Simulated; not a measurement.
Results of r²SCAN (plane waves, PAW) for cubic perovskite BaSnO₃.

Run with plane-wave cutoff 600 eV, 6×6×6 k mesh, scalar-relativistic PAW data made under PBE.

Computed at the level's own relaxed cell.

Hill averages of the elastic tensor: K = 158.2 GPa, G = 102.5 GPa. Volume 14.102 Å³/atom, mean atomic mass 60.807 u.

**Question.** Work out the density, the sound velocities of a polycrystal and the elastic Debye temperature at this level.

**Answer.** ρ = 1.66054 × 60.807/14.102 = 7.160 g/cm³. v_l = √[(K + 4G/3)/ρ] = 6.417 km/s and v_t = √(G/ρ) = 3.784 km/s. The mean follows from 3/v_m³ = 1/v_l³ + 2/v_t³: v_m = 4.193 km/s. Θ_D = (ħ/k_B) v_m (6π²/V)^(1/3) = 76.38 K Å s/km × 4.193 × 1.6133 Å⁻¹ = 517 K, counting all atoms of the cell.
